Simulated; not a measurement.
Pyrite SiP₂

Level of theory: PBE (plane waves, PAW).

Settings: plane-wave cutoff 520 eV, scalar-relativistic PAW data made under PBE.

Cell: relaxed at this level.

| Quantity | Value |
|---|---|
| lattice constant a | 5.743 Å |

Computed values are for the static lattice.

Computing time: roughly 3 core-minutes.

The program is an electronic-structure code.
